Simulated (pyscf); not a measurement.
**Hydrogen abstraction: F–SiH₂–NH–SiH₃ + H• -> F–SiH₂–NH–SiH₂• + H₂**

Gas phase, doublet surface, charge 0. Bonds broken: Si3–H8. Bonds formed: H4–H8. Optimised with ωB97X-D3(BJ)/def2-SVP in PySCF.

Transition state (Å):

```xyz
11

Si     1.4733     0.3645     0.3793
N     -0.1821     0.7841     0.1545
Si    -0.9252     1.3631    -1.3131
H     -2.5295    -0.6281    -2.4400
H      2.0428    -0.0327    -0.9303
H      1.5837    -0.6875     1.4202
H     -0.7780     0.7343     0.9777
H     -1.8585     0.2593    -1.9731
H      0.1655     1.6817    -2.2760
H     -1.7741     2.5622    -1.0502
F      2.3527     1.6290     0.9122
```

One imaginary mode, 922i cm⁻¹; descent along it reached the two sides named.

| bond | change | reactant side (Å) | saddle | product side |
|---|---|---|---|---|
| Si3–H8 | breaks | 1.480 | 1.589 | 3.4 |
| H4–H8 | forms | 3.4 | 1.207 | 0.761 |

Electronic energies relative to the separated reactants (kcal/mol):

```csv
level,barrier,reaction energy,reverse barrier
ωB97X-D3(BJ)/def2-TZVP,4.6,-11.5,16.0
PBE/def2-TZVP,-0.3,-14.9,14.7
r²SCAN/def2-TZVP,-1.2,-15.9,14.7
B3LYP-D3(BJ)/def2-TZVP,-0.1,-15.6,15.5
PBE0-D3(BJ)/def2-TZVP,1.6,-12.9,14.5
M06-2X/def2-TZVP,5.4,-14.0,19.4
ωB97M-D3(BJ)/def2-TZVP,4.7,-11.5,16.1
HF/def2-TZVP,13.3,-6.1,19.5
```

With ωB97M-D3(BJ)/def2-TZVP energies and thermal terms (ideal gas, 1 atm, RRHO with modes under 100 cm⁻¹ raised to 100, one conformer, R ln 2 for chiral ones without a mode under 150 cm⁻¹), in kcal/mol:

| T (K) | ΔH‡ | ΔG‡ | ΔH | ΔG |
|---|---|---|---|---|
| 298 | 3.1 | 9.5 | -10.8 | -12.1 |
| 600 | 2.9 | 16.1 | -10.8 | -13.5 |
| 900 | 2.8 | 22.8 | -11.2 | -14.8 |
| 1200 | 2.7 | 29.4 | -11.8 | -15.9 |

At PBE, r²SCAN and (barely) B3LYP-D3(BJ) this geometry lies under the reactants; that is no barrier but a single point on another level's saddle; such a level's own saddle, if it has one, lies nearer that side and is low. One saddle was located; it need not be the lowest between these sides. The angle at the transferred H is 177°.
